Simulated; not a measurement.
One start relaxed at several levels (unnamed code in def2-TZVP; correlated levels with the program's default frozen cores; r2SCANh unrestricted, CAM-B3LYP unrestricted, MP2 restricted, CCSD(T) restricted): AlCl, multiplicity 1.

```xyz
2

Al    -0.6331    -0.5488    -0.5826
Cl     0.6331     0.5488     0.5826
```
Charge 0, spin multiplicity 1.

MP2 started from a stationary point reached with r2SCANh/def2-TZVP; CCSD(T) started from a stationary point reached with r2SCANh/def2-TZVP. Bonds are judged by distance (1.2 times the sum of covalent radii, 1.32 for bridging hydrogen, 1.5 where pieces are held stiffly; atoms across a flat four-ring of two O, N, S or halogen bridges, and doubly bridged s-block atoms, are not joined).

```json
[
 {"level": "r2SCANh", "first stationary point": "minimum", "lowering from it (kcal/mol)": "0.0", "final structure": "same bonds", "point group": "C∞v", "Al–Cl bonds (Å)": "2.142", "lowest mode (cm⁻¹)": "477", "rough cost (core-s, shared machine)": "20"},
 {"level": "CAM-B3LYP", "first stationary point": "minimum", "lowering from it (kcal/mol)": "0.0", "final structure": "same bonds", "point group": "C∞v", "Al–Cl bonds (Å)": "2.144", "lowest mode (cm⁻¹)": "472", "rough cost (core-s, shared machine)": "20"},
 {"level": "MP2", "first stationary point": "minimum", "lowering from it (kcal/mol)": "0.0", "final structure": "same bonds", "point group": "C∞v", "Al–Cl bonds (Å)": "2.146", "lowest mode (cm⁻¹)": "482", "rough cost (core-s, shared machine)": "10 (from a pre-relaxed start)"},
 {"level": "CCSD(T)", "first stationary point": "minimum", "lowering from it (kcal/mol)": "0.0", "final structure": "same bonds", "point group": "C∞v", "Al–Cl bonds (Å)": "(withheld)", "lowest mode (cm⁻¹)": "(withheld)", "rough cost (core-s, shared machine)": "50 (from a pre-relaxed start)"}
]
```

Problem. Estimate the withheld CCSD(T) entries.

Solution. 
- CCSD(T), Al–Cl bonds (Å): 2.147
- CCSD(T), lowest mode (cm⁻¹): 481

No other multiplicity that converged ends lower.
r2SCANh, CAM-B3LYP: At the end point <S²> = 0.00.
